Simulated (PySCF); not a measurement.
# UM06-2X/cc-pVDZ run of BH2 (boron dihydride)

What is the vertical doublet–quartet gap of BH2 (boron dihydride) at UM06-2X/cc-pVDZ? Input form: a Python script.

The calculation is run with PySCF 2.14.0.

7 further runs of the same task are left out: 7 set aside as unsound or not needed.

### Step 1. The molecule

The species is BH2 (3 atoms), meant as a doublet with charge 0. SMILES: `[BH2]`. The shape is that of a GFN2-xTB optimisation.

Bond lengths: B1–H2 1.159 Å, B1–H3 1.159 Å. Angles: H2–B1–H3 128.4°.

### Step 2. The energy at UM06-2X/cc-pVDZ

job.py

```python
# [BH2]
from pyscf import gto, dft

system = gto.M(
    atom='''
B      0.262840    -0.166230     0.128640
H      0.280020     0.985320     0.260980
H     -0.542860    -0.819090    -0.389630
''',
    charge=0,
    verbose=3,
    max_memory=1860,
    basis='cc-pvdz',
    spin=1,
)

mf = dft.UKS(system, xc='m06-2x')
mf.grids.level = 5
mf.conv_tol = 1e-10
mf.kernel()
if not mf.converged:
    mf = mf.newton().run(mf.mo_coeff, mf.mo_occ)

e_final = mf.e_tot
print('E(%s) = %.9f' % ('M06-2X', e_final))
```

Run with:

```console
OMP_NUM_THREADS=1 python job.py
```

The program printed:

```text
WARN: HOMO -0.129189717373176 >= LUMO -0.129189717373177

converged SCF energy = -25.9115188720747  <S^2> = 0.75137179  2S+1 = 2.0013713
E(M06-2X) = -25.911518872
```

Run time: 5.7 s. Hardware: 1 thread of Arm Neoverse N1, shared host; peak memory 0.21 GiB.

### Step 3. The quartet at the same level

run.py

```python
from pyscf import gto, dft

mol = gto.Mole()
mol.atom = '''
B      0.262840    -0.166230     0.128640
H      0.280020     0.985320     0.260980
H     -0.542860    -0.819090    -0.389630
'''
mol.max_memory = 1860
mol.basis = 'cc-pvdz'
mol.verbose = 3
mol.spin = 3
mol.build()

mf = dft.UKS(mol, xc='m06-2x')
mf.conv_tol = 1e-10
mf.grids.level = 5
mf.kernel()
if not mf.converged:
    mf = mf.newton().run(mf.mo_coeff, mf.mo_occ)

e_tot = mf.e_tot
print(f'total energy: {e_tot:.8f} hartree')
```

Run with:

```console
OMP_NUM_THREADS=1 python run.py
```

The program printed:

```text
WARN: HOMO -0.0851006103169856 >= LUMO -0.395949180832594

WARN: HOMO -0.237563379958893 >= LUMO -0.287156266576947

WARN: HOMO -0.224369784333634 >= LUMO -0.255618219052769

WARN: HOMO -0.226381792518807 >= LUMO -0.256821912737303

WARN: HOMO -0.225453243877709 >= LUMO -0.256122152236976

WARN: HOMO -0.225672792813073 >= LUMO -0.25630916759217

WARN: HOMO -0.22565968496607 >= LUMO -0.256296221147089

WARN: HOMO -0.225663249210756 >= LUMO -0.25630103923723

WARN: HOMO -0.2256623817983 >= LUMO -0.256299888769934

WARN: HOMO -0.225662618853305 >= LUMO -0.256299991094144

converged SCF energy = -25.7066840762455  <S^2> = 3.7533311  2S+1 = 4.0016652
total energy: -25.70668408 hartree
```

Run time: 5.4 s. Hardware: 1 thread of Arm Neoverse N1, shared host; peak memory 0.21 GiB.

### Step 4. Summary of results

Level: UM06-2X/cc-pVDZ.

```
                                        quantity         value
                           doublet: total energy  -25.91152 Eh
                          doublet: dipole moment        0.47 D
     doublet: HOMO energy (highest over α and β)      -6.93 eV
      doublet: LUMO energy (lowest over α and β)      -1.52 eV
                                   doublet: ⟨S²⟩         0.751
                           quartet: total energy  -25.70668 Eh
                          quartet: dipole moment        1.36 D
     quartet: HOMO energy (highest over α and β)      -6.14 eV
                                   quartet: ⟨S²⟩         3.753
vertical energy of the quartet above the doublet      5.574 eV
```

At this shape the quartet lies 5.57 eV (129 kcal/mol) above the doublet.
